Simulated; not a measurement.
Task: Name a neutral molecule of C, F, N and H with HOMO–LUMO gap (ωB97M-V/def2-TZVPP) between 11.55 and 11.85 eV and LUMO energy (B3LYP/def2-TZVPP) between -1.55 and -1.25 eV (PBE0-D4/def2-TZVP geometry).

Result: `C=NC(N)(F)F` (11.80 eV, -1.31 eV); `FC1C=N1` (11.79 eV, -1.40 eV). Other molecules can fit too; these were computed, each in one conformer that needn't be the lowest.

B3LYP here is the variant with VWN-RPA as its local correlation; programs differ in this.

Wall-clock time of a run on species here: PBE0-D4/def2-TZVP vibrational analysis, 44 s. It ran on 2 threads of Arm Neoverse V1. Shared host; development build.
